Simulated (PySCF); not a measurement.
# CCl₃F: NMR shieldings, part 2 of 2

PySCF 2.14.0. Atoms count from 0. Earlier steps stand in the parts before.

## (5) NMR shieldings: PBE/pcSseg-1 in water, spin-free

Job settings and geometry (Å):

```
{"job": {"xc": "PBE", "basis": {"default": "pcSseg-1"}, "rel": "sf", "solvent": "water", "kind": "hnmr"}, "charge": 0, "multiplicity": 1}
F      0.060305    -0.141039     1.396058
C      0.004642    -0.006315     0.066724
Cl    -0.457934     1.660563    -0.312646
Cl     1.602752    -0.370613    -0.603874
Cl    -1.201142    -1.139743    -0.563447
```

Method: PBE/pcSseg-1 GIAO NMR shielding, spin-free X2C, Gaussian nuclei, IEF-PCM water.

Log:

```text
spin-free SCF
coarse grid: 7048 points
cycle   1  E = -1521.5008412656  dE =  6.845e-01  |g| = 7.352e-01  |ddm| = 2.221e+00
cycle   2  E = -1521.0074223081  dE =  4.934e-01  |g| = 1.781e+00  |ddm| = 1.524e+00
cycle   3  E = -1521.6107453606  dE = -6.033e-01  |g| = 8.445e-02  |ddm| = 1.074e+00
cycle   4  E = -1521.6114384376  dE = -6.931e-04  |g| = 4.916e-02  |ddm| = 1.164e-01
cycle   5  E = -1521.6119452021  dE = -5.068e-04  |g| = 1.926e-02  |ddm| = 5.130e-02
cycle   6  E = -1521.6120059431  dE = -6.074e-05  |g| = 1.391e-03  |ddm| = 1.434e-02
cycle   7  E = -1521.6120063464  dE = -4.033e-07  |g| = 3.189e-04  |ddm| = 1.283e-03
final grid: 58056 points
cycle   8  E = -1521.6545279564  dE = -3.169e-05  |g| = 9.278e-03  |ddm| = 1.642e-02
cycle   9  E = -1521.6544824064  dE =  4.555e-05  |g| = 1.754e-02  |ddm| = 1.524e-02
cycle  10  E = -1521.6545411673  dE = -5.876e-05  |g| = 2.125e-03  |ddm| = 1.134e-02
cycle  11  E = -1521.6545418117  dE = -6.444e-07  |g| = 5.293e-04  |ddm| = 1.974e-03
cycle  12  E = -1521.6545418680  dE = -5.631e-08  |g| = 9.829e-05  |ddm| = 4.810e-04
cycle  13  E = -1521.6545418698  dE = -1.847e-09  |g| = 1.085e-05  |ddm| = 9.660e-05
converged SCF energy = -1521.6545418698
check of the scalar solution
cycle   1  E = -1521.6545418698  dE = -1.522e+03  |FDS-SDF| = 1.085e-05
cycle   2  E = -1521.6545418698  dE =  8.185e-12  |FDS-SDF| = 1.081e-05
converged, E = -1521.6545418698

Field gradients (au) and densities at the nuclei (bohr^-3)
atom        Vxx        Vyy        Vzz        centre      nuclear mean
  0 F     -1.5260    -1.5269     3.0528        407.246        407.245
  1 C     -0.0475    -0.0478     0.0953        114.412        114.412
  2 Cl    -2.1097    -2.1842     4.2940       2817.238       2817.187
  3 Cl    -2.1101    -2.1840     4.2940       2817.238       2817.186
  4 Cl    -2.1101    -2.1834     4.2935       2817.238       2817.186

Core orbital energies (eV)
atom   shell        mean    spread
  2 Cl 1s        -2749.830   0.000
  2 Cl 2s         -252.410   0.000
  2 Cl 3s          -21.443   0.000
  2 Cl 2p         -191.480   0.366
  3 Cl 1s        -2749.828   0.000
  3 Cl 2s         -252.408   0.000
  3 Cl 3s          -21.441   0.000
  3 Cl 2p         -191.478   0.366
  4 Cl 1s        -2749.828   0.000
  4 Cl 2s         -252.408   0.000
  4 Cl 3s          -21.442   0.000
  4 Cl 2p         -191.478   0.366

Shielding tensors (ppm)
atom      isotropic    diamagn.    paramagn.     s11        s22        s33       span
  0 F       138.91      471.48     -332.58     122.00     122.05     172.67      50.67
  1 C        27.25      238.48     -211.23      25.26      25.31      31.17       5.91
  2 Cl      331.96     1137.14     -805.18      10.97      65.00     919.90     908.93
  3 Cl      331.73     1137.14     -805.41      10.63      64.62     919.94     909.31
  4 Cl      331.91     1137.14     -805.23      11.08      64.81     919.85     908.77
```

Run time: 5.1 s. Hardware: 1 thread of Arm Neoverse V1, shared host; peak memory 0.58 GiB.

## (6) NMR shieldings: PBE/pcSseg-1 in dichloromethane, spin–orbit

Job settings and geometry (Å):

```
{"job": {"xc": "PBE", "basis": {"default": "pcSseg-1"}, "rel": "so", "solvent": "dichloromethane", "kind": "hnmr"}, "charge": 0, "multiplicity": 1}
F      0.060305    -0.141039     1.396058
C      0.004642    -0.006315     0.066724
Cl    -0.457934     1.660563    -0.312646
Cl     1.602752    -0.370613    -0.603874
Cl    -1.201142    -1.139743    -0.563447
```

Level: PBE/pcSseg-1 GIAO NMR shielding, X2C with spin-orbit coupling, screened-nuclear two-electron part, Gaussian nuclei, IEF-PCM dichloromethane.

Log:

```text
spin-free SCF
coarse grid: 7048 points
cycle   1  E = -1521.5005117217  dE =  6.848e-01  |g| = 7.363e-01  |ddm| = 2.221e+00
cycle   2  E = -1521.0005299109  dE =  5.000e-01  |g| = 1.792e+00  |ddm| = 1.533e+00
cycle   3  E = -1521.6104700342  dE = -6.099e-01  |g| = 8.667e-02  |ddm| = 1.086e+00
cycle   4  E = -1521.6111701180  dE = -7.001e-04  |g| = 5.195e-02  |ddm| = 1.198e-01
cycle   5  E = -1521.6117287436  dE = -5.586e-04  |g| = 2.093e-02  |ddm| = 5.466e-02
cycle   6  E = -1521.6118005779  dE = -7.183e-05  |g| = 1.415e-03  |ddm| = 1.558e-02
cycle   7  E = -1521.6118009971  dE = -4.192e-07  |g| = 3.270e-04  |ddm| = 1.346e-03
final grid: 58056 points
cycle   8  E = -1521.6543226256  dE = -3.165e-05  |g| = 9.290e-03  |ddm| = 1.641e-02
cycle   9  E = -1521.6542763628  dE =  4.626e-05  |g| = 1.765e-02  |ddm| = 1.532e-02
cycle  10  E = -1521.6543358597  dE = -5.950e-05  |g| = 2.138e-03  |ddm| = 1.146e-02
cycle  11  E = -1521.6543365119  dE = -6.523e-07  |g| = 5.636e-04  |ddm| = 2.026e-03
cycle  12  E = -1521.6543365761  dE = -6.415e-08  |g| = 9.635e-05  |ddm| = 5.072e-04
cycle  13  E = -1521.6543365779  dE = -1.784e-09  |g| = 1.082e-05  |ddm| = 9.692e-05
converged SCF energy = -1521.6543365779
two-component SCF
cycle   1  E = -1521.6527865720  dE = -1.522e+03  |FDS-SDF| = 2.688e-01
cycle   2  E = -1521.6547166086  dE = -1.930e-03  |FDS-SDF| = 1.617e-04
cycle   3  E = -1521.6547165949  dE =  1.371e-08  |FDS-SDF| = 2.756e-04
cycle   4  E = -1521.6547166118  dE = -1.690e-08  |FDS-SDF| = 4.985e-05
converged, E = -1521.6547166118

Field gradients (au) and densities at the nuclei (bohr^-3)
atom        Vxx        Vyy        Vzz        centre      nuclear mean
  0 F     -1.5262    -1.5272     3.0535        407.247        407.246
  1 C     -0.0473    -0.0475     0.0947        114.412        114.412
  2 Cl    -2.1095    -2.1844     4.2939       2817.221       2817.170
  3 Cl    -2.1099    -2.1840     4.2939       2817.221       2817.170
  4 Cl    -2.1099    -2.1835     4.2933       2817.221       2817.170

Core orbital energies (eV)
atom   shell        mean    spread
  2 Cl 1s        -2749.835   0.000
  2 Cl 2s         -252.415   0.000
  2 Cl 3s          -21.448   0.000
  2 Cl 2p1/2      -192.596   0.000
  2 Cl 2p3/2      -190.930   0.224
  3 Cl 1s        -2749.833   0.000
  3 Cl 2s         -252.413   0.000
  3 Cl 3s          -21.447   0.000
  3 Cl 2p1/2      -192.595   0.000
  3 Cl 2p3/2      -190.929   0.224
  4 Cl 1s        -2749.833   0.000
  4 Cl 2s         -252.413   0.000
  4 Cl 3s          -21.448   0.000
  4 Cl 2p1/2      -192.595   0.000
  4 Cl 2p3/2      -190.929   0.225

Shielding tensors (ppm)
atom      isotropic    diamagn.    paramagn.     s11        s22        s33       span
  0 F       141.00      471.40     -330.40     125.79     125.83     171.37      45.58
  1 C        47.42      238.68     -191.26      41.06      41.11      60.08      19.02
  2 Cl      323.02     1119.54     -796.52       9.75      63.75     895.55     885.80
  3 Cl      322.81     1119.54     -796.73       9.45      63.39     895.58     886.13
  4 Cl      322.98     1119.54     -796.56       9.89      63.57     895.49     885.60
```

It took 12 s on 1 thread of Arm Neoverse V1, shared host; peak memory 0.62 GiB.

From this job:

| quantity | value |
| --- | --- |
| energy from spin-orbit coupling | -0.0004 Eh |

## (7) NMR shieldings: PBE/pcSseg-1 in dichloromethane, spin-free

Job settings and geometry (Å):

```
{"job": {"xc": "PBE", "basis": {"default": "pcSseg-1"}, "rel": "sf", "solvent": "dichloromethane", "kind": "hnmr"}, "charge": 0, "multiplicity": 1}
F      0.060305    -0.141039     1.396058
C      0.004642    -0.006315     0.066724
Cl    -0.457934     1.660563    -0.312646
Cl     1.602752    -0.370613    -0.603874
Cl    -1.201142    -1.139743    -0.563447
```

With the program's defaults for keys left out, this is: PBE/pcSseg-1 GIAO NMR shielding, spin-free X2C, Gaussian nuclei, IEF-PCM dichloromethane.

Log:

```text
spin-free SCF
coarse grid: 7048 points
cycle   1  E = -1521.5005117217  dE =  6.848e-01  |g| = 7.363e-01  |ddm| = 2.221e+00
cycle   2  E = -1521.0005299109  dE =  5.000e-01  |g| = 1.792e+00  |ddm| = 1.533e+00
cycle   3  E = -1521.6104700342  dE = -6.099e-01  |g| = 8.667e-02  |ddm| = 1.086e+00
cycle   4  E = -1521.6111701180  dE = -7.001e-04  |g| = 5.195e-02  |ddm| = 1.198e-01
cycle   5  E = -1521.6117287436  dE = -5.586e-04  |g| = 2.093e-02  |ddm| = 5.466e-02
cycle   6  E = -1521.6118005779  dE = -7.183e-05  |g| = 1.415e-03  |ddm| = 1.558e-02
cycle   7  E = -1521.6118009971  dE = -4.192e-07  |g| = 3.270e-04  |ddm| = 1.346e-03
final grid: 58056 points
cycle   8  E = -1521.6543226256  dE = -3.165e-05  |g| = 9.290e-03  |ddm| = 1.641e-02
cycle   9  E = -1521.6542763628  dE =  4.626e-05  |g| = 1.765e-02  |ddm| = 1.532e-02
cycle  10  E = -1521.6543358597  dE = -5.950e-05  |g| = 2.138e-03  |ddm| = 1.146e-02
cycle  11  E = -1521.6543365119  dE = -6.523e-07  |g| = 5.636e-04  |ddm| = 2.026e-03
cycle  12  E = -1521.6543365761  dE = -6.415e-08  |g| = 9.635e-05  |ddm| = 5.072e-04
cycle  13  E = -1521.6543365779  dE = -1.784e-09  |g| = 1.082e-05  |ddm| = 9.692e-05
converged SCF energy = -1521.6543365779
check of the scalar solution
cycle   1  E = -1521.6543365779  dE = -1.522e+03  |FDS-SDF| = 1.082e-05
cycle   2  E = -1521.6543365779  dE =  9.095e-13  |FDS-SDF| = 1.085e-05
converged, E = -1521.6543365779

Field gradients (au) and densities at the nuclei (bohr^-3)
atom        Vxx        Vyy        Vzz        centre      nuclear mean
  0 F     -1.5263    -1.5273     3.0536        407.247        407.246
  1 C     -0.0472    -0.0475     0.0947        114.412        114.412
  2 Cl    -2.1099    -2.1848     4.2947       2817.238       2817.186
  3 Cl    -2.1102    -2.1844     4.2947       2817.237       2817.186
  4 Cl    -2.1102    -2.1839     4.2941       2817.237       2817.186

Core orbital energies (eV)
atom   shell        mean    spread
  2 Cl 1s        -2749.834   0.000
  2 Cl 2s         -252.414   0.000
  2 Cl 3s          -21.448   0.000
  2 Cl 2p         -191.485   0.366
  3 Cl 1s        -2749.832   0.000
  3 Cl 2s         -252.413   0.000
  3 Cl 3s          -21.447   0.000
  3 Cl 2p         -191.483   0.366
  4 Cl 1s        -2749.832   0.000
  4 Cl 2s         -252.413   0.000
  4 Cl 3s          -21.448   0.000
  4 Cl 2p         -191.483   0.366

Shielding tensors (ppm)
atom      isotropic    diamagn.    paramagn.     s11        s22        s33       span
  0 F       138.36      471.46     -333.10     121.46     121.51     172.10      50.63
  1 C        27.22      238.46     -211.23      25.24      25.29      31.14       5.91
  2 Cl      331.68     1137.15     -805.47      10.56      64.93     919.54     908.98
  3 Cl      331.46     1137.15     -805.68      10.25      64.57     919.57     909.32
  4 Cl      331.65     1137.15     -805.50      10.70      64.76     919.48     908.78
```

Wall time 5.1 s (1 thread of Arm Neoverse V1, shared host); peak memory 0.58 GiB.

## (8) Shieldings side by side

| run | C1 | Cl2 | Cl4 | Cl3 | F0 | time |
| --- | --- | --- | --- | --- | --- | --- |
| step 2, PBE/pcSseg-1, spin–orbit | 47.4 | 321.9 | 321.9 | 321.7 | 138.0 | 12 s |
| step 3, PBE/pcSseg-1, spin-free | 27.1 | 330.5 | 330.5 | 330.3 | 135.4 | 5 s |
| step 4, PBE/pcSseg-1 in water, spin–orbit | 47.4 | 323.3 | 323.2 | 323.1 | 141.5 | 12 s |
| step 5, PBE/pcSseg-1 in water, spin-free | 27.2 | 332.0 | 331.9 | 331.7 | 138.9 | 5.1 s |
| step 6, PBE/pcSseg-1 in dichloromethane, spin–orbit | 47.4 | 323.0 | 323.0 | 322.8 | 141.0 | 12 s |
| step 7, PBE/pcSseg-1 in dichloromethane, spin-free | 27.2 | 331.7 | 331.6 | 331.5 | 138.4 | 5.1 s |

## (9) Outcome

What follows sums up all 2 parts.

```
                                                                             quantity                                                   value
                   energy from spin-orbit coupling (step 2, PBE/pcSseg-1, spin–orbit)                                              -0.0004 Eh
                                        shieldings (step 2, PBE/pcSseg-1, spin–orbit)  F0 138.0, C1 47.4, Cl2 321.9, Cl3 321.7, Cl4 321.9 ppm
                                         shieldings (step 3, PBE/pcSseg-1, spin-free)  F0 135.4, C1 27.1, Cl2 330.5, Cl3 330.3, Cl4 330.5 ppm
          energy from spin-orbit coupling (step 4, PBE/pcSseg-1 in water, spin–orbit)                                              -0.0004 Eh
                               shieldings (step 4, PBE/pcSseg-1 in water, spin–orbit)  F0 141.5, C1 47.4, Cl2 323.3, Cl3 323.1, Cl4 323.2 ppm
                                shieldings (step 5, PBE/pcSseg-1 in water, spin-free)  F0 138.9, C1 27.2, Cl2 332.0, Cl3 331.7, Cl4 331.9 ppm
energy from spin-orbit coupling (step 6, PBE/pcSseg-1 in dichloromethane, spin–orbit)                                              -0.0004 Eh
                     shieldings (step 6, PBE/pcSseg-1 in dichloromethane, spin–orbit)  F0 141.0, C1 47.4, Cl2 323.0, Cl3 322.8, Cl4 323.0 ppm
                      shieldings (step 7, PBE/pcSseg-1 in dichloromethane, spin-free)  F0 138.4, C1 27.2, Cl2 331.7, Cl3 331.5, Cl4 331.6 ppm
```

In words: C1 moves most between the runs, by 20 ppm; the labels say what changes from run to run.
